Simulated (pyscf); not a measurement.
Addition across a multiple bond or ene-type step: `[O]=[Hf]=[O]` + `[CH4]` -> `[CH3][O][HfH]=[O]`

Gas phase, singlet surface, charge 0. Bonds broken: C4–H5. Bonds formed: Hf2–H5, O3–C4. Single points on ωB97X-D3(BJ)/def2-SVP structures (PySCF, gas phase). Correlated levels are frozen-core, on RHF or UHF. ΔMP2 is the change of the MP2 total energy from the triple- to the quadruple-zeta basis.

Transition state (Å):

```xyz
8

O      2.0656     0.6024    -0.0313
Hf     0.4188     1.0531    -0.5168
O     -0.6260     1.2811     0.9982
C     -1.0039    -0.7624     0.9440
H     -0.4789    -0.5699    -0.7015
H     -0.0467    -1.1492     1.3046
H     -1.5682    -1.4881     0.3517
H     -1.6105    -0.3006     1.7214
```

One imaginary mode, 1144i cm⁻¹; descent along it reached the two sides named, in the forms told below.

```tsv
bond	change	reactant side (Å)	saddle	product side
C4–H5	breaks	1.104	1.738	4.3
Hf2–H5	forms	2.9	1.864	1.876
O3–C4	forms	3.6	2.079	1.402
```

Electronic energies relative to the separated reactants (eV):

| level | barrier | reaction energy | reverse barrier |
|---|---|---|---|
| ωB97X-D3(BJ)/def2-TZVP | 2.12 | -1.32 | 3.44 |
| PBE/def2-TZVP | 1.86 | -0.91 | 2.78 |
| r²SCAN/def2-TZVP | 1.95 | -1.04 | 3.00 |
| B3LYP-D3(BJ)/def2-TZVP | 2.00 | -1.15 | 3.15 |
| PBE0-D3(BJ)/def2-TZVP | 2.02 | -1.20 | 3.22 |
| M06-2X/def2-TZVP | 2.10 | -1.34 | 3.44 |
| ωB97M-D3(BJ)/def2-TZVP | 2.14 | -1.25 | 3.39 |
| HF/def2-TZVP | 2.75 | -1.71 | 4.47 |
| MP2/def2-QZVPP | 2.22 | -0.83 | 3.05 |
| CCSD/def2-TZVPP | 2.17 | -1.33 | 3.50 |
| CCSD(T)/def2-TZVPP | 2.00 | -1.18 | 3.18 |
| CCSD(T)/def2-TZVPP + ΔMP2(QZVPP) | 2.01 | -1.15 | 3.16 |

With CCSD(T)/def2-TZVPP + ΔMP2(QZVPP) energies and thermal terms (ideal gas, 1 atm, RRHO with modes under 100 cm⁻¹ raised to 100, one conformer, R ln 2 for chiral ones without a mode under 150 cm⁻¹), in eV:

```
T (K)   ΔH‡   ΔG‡     ΔH     ΔG
-----  ----  ----  -----  -----
298    1.94  2.35  -1.16  -0.79
600    1.97  2.75  -1.12  -0.43
900    2.01  3.13  -1.07  -0.09
1200   2.05  3.50  -1.01  +0.23
```

On the reactant side the descent ends in a bound adduct (not fully relaxed), 0.66 eV under the separated species and 2.78 eV under the saddle at ωB97X-D3(BJ)/def2-TZVP. H₃C–O–HfH=O lies 0.85 eV over its isomer H₃C–Hf(=O)–OH (electronic energy, ωB97M-D3(BJ)/def2-TZVP). One saddle was located; it need not be the lowest between these sides. The CCSD(T) − MP2 part came from the unnamed code, without density fitting, on the same reference. The frozen core leaves the outer d or s,p core shells of the metals and heavy elements correlated in the MP2 and CC values, and def2-TZVPP describes them poorly, which can shift differences by a few kcal/mol. Elements past Kr carry the def2 core potentials, without spin-orbit coupling.
